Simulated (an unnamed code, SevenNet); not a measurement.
# Chalcopyrite AgAlS₂: properties by level of theory

```
level (code)           equilibrium lattice constant a (Å)  c axis length (Å)
---------------------  ----------------------------------  -----------------
SevenNet-0 (SevenNet)                                   ?                  ?
LDA (unnamed code)                                        5.553             10.408
HSE06 (unnamed code)                                      5.739             10.392
```

What belongs in the gaps?


- SevenNet-0 (SevenNet), equilibrium lattice constant a (Å): 5.780
- SevenNet-0 (SevenNet), c axis length (Å): 10.433

The unnamed code's density-functional and Hartree–Fock values are scalar-relativistic unless marked +SOC, with PAW data made under PBE.

The computed numbers hold no vibrational or temperature effects.

The unnamed code is a first-principles code.
